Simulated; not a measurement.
Reaction (isomerisation): `N=C=CF` → `FC1C=N1`

Isolated molecules relaxed with PBE0-D4/def2-TZVP; ΔE leaves out vibrations. CBS: MP2 limit from def2 TZ/QZ plus the TZ coupled-cluster correction, frozen cores. Functionals use def2-TZVPP. Each species was taken in one conformer, which may not be the lowest.

```json
{"level": "revPBE", "ΔE (eV)": "0.25"}
{"level": "LC-ωPBE", "ΔE (eV)": "-0.04"}
{"level": "CCSD/def2-SVP", "ΔE (eV)": "0.04"}
{"level": "CCSD(T)/def2-SVP", "ΔE (eV)": "0.04"}
{"level": "MP2/def2-TZVPP", "ΔE (eV)": "0.01"}
{"level": "SCS-MP2/def2-TZVPP", "ΔE (eV)": "0.05"}
{"level": "SCS-MP2/def2-QZVPP", "ΔE (eV)": "0.04"}
{"level": "HF/CBS(def2)", "ΔE (eV)": "0.18"}
```

**Question.** What does CCSD(T)/CBS give? (An estimate is asked.)

**Answer.** Computed: +0.11 eV. The listed levels differ from it by 0.14, -0.15, -0.07, -0.07, -0.10, -0.06, -0.07, 0.07 eV.

Largest T1 diagnostic among the species: 0.014.

From BLYP to BHLYP (50 % exact exchange), in def2-TZVPP and without D4, ΔE moves by −0.20 eV. In def2-TZVPP, CCSD(T) changes the Hartree–Fock value by −0.06 eV (the triples alone add +0.00 eV) and MP2 changes it by −0.17 eV.

CCSD(T)/CBS has its own doubt, a few kJ/mol and more with outer-core shells, so smaller differences from it don't rank the levels.

Wall times of runs on species here (6 atoms): CCSD(T)/def2-SVP single point (2 runs), 0.95 to 1.3 s each; LC-wPBE/def2-TZVPP single point (2 runs), 0.9 to 1.5 s each; PBE0-D4/def2-TZVP relaxation (2 runs), 13 to 16 s each; PBE0-D4/def2-TZVP vibrational analysis (2 runs), 27 to 44 s each. They ran on 2 threads of Arm Neoverse V1 or Intel Xeon 6975P-C. The hosts were shared, so the times are rough. The program was a development build.
